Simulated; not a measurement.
HCl, closed-shell singlet (the spin of the measured ground state), most abundant isotopes (1.0078 and 34.9689 u). Constants from fifth-degree fits in 1/R to seven points on the lowest solution found; no spin–orbit coupling, no relativity up to Kr; ω_e x_e and α_e move by some per cent with the fit.

Cores are frozen in the correlated methods. CBS(a, b) extrapolates the correlation energy as X⁻³ and adds the Hartree–Fock energy of set b.

Programs: an electronic-structure code (Gaussian basis) for Hartree–Fock, density functionals and correlated methods. Each number belongs to the level named beside it.

```csv
level,r_e (Å),ω_e (cm⁻¹),ω_e x_e (cm⁻¹),α_e (cm⁻¹)
PBE/def2-TZVPP,1.2882,2901.2,51.8,0.306
"CCSD(T)/CBS(aug-cc-pV(Q+d)Z, aug-cc-pV(5+d)Z)",1.2758,2997.8,52.7,0.303
```

Predict ω_e, ω_e x_e, B_e and the fall in zero-point energy on putting deuterium (2.014102 u) for H, at CCSD(T)/CBS(aug-cc-pV(Q+d)Z, aug-cc-pV(5+d)Z).


The curve stays; ρ = √(μ_H/μ_D) = √(0.97959/1.90441) = 0.71720. ω_e scales with ρ: 2150 cm⁻¹; ω_e x_e and B_e with ρ²: 27.1 and 5.439 cm⁻¹. The zero-point energy falls by 417 cm⁻¹, by which D₀ of the deuteride is larger.

The program is a first-principles code.
